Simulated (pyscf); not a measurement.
Single points on ωB97X-D3(BJ)/def2-SVP structures (PySCF, gas phase).

Task: For `[OH][Si]([OH])([OH])[O][CH]([F])[F]` + `[H]` [doublet] -> `[OH][Si]([OH])([OH])[OH]` + `[F][CH][F]` [doublet], a substitution at O (doublet surface; C–O broken, H–O formed), PBE/def2-TZVP gives ΔE‡ = 1.22 eV and ΔE = -0.52 eV (zero: the separated reactants). In which direction and how far do B3LYP-D3(BJ)/def2-TZVP, PBE0-D3(BJ)/def2-TZVP, ωB97M-D3(BJ)/def2-TZVP move these?

Result: B3LYP-D3(BJ): ΔE‡ = 1.44 eV, ΔE = -0.59 eV; PBE0-D3(BJ): ΔE‡ = 1.60 eV, ΔE = -0.43 eV; ωB97M-D3(BJ): ΔE‡ = 1.75 eV, ΔE = -0.43 eV. PBE's barrier lies under all of them, by 0.22 to 0.52 eV. Its reaction energy lies among theirs. Low barriers are usual for a GGA, whose delocalisation error favours stretched bonds. Abstraction by the radical was not located in this set and often lies lower. This is the saddle that the search found; another between the same sides may lie lower. The angle at the attacked O is 151°.
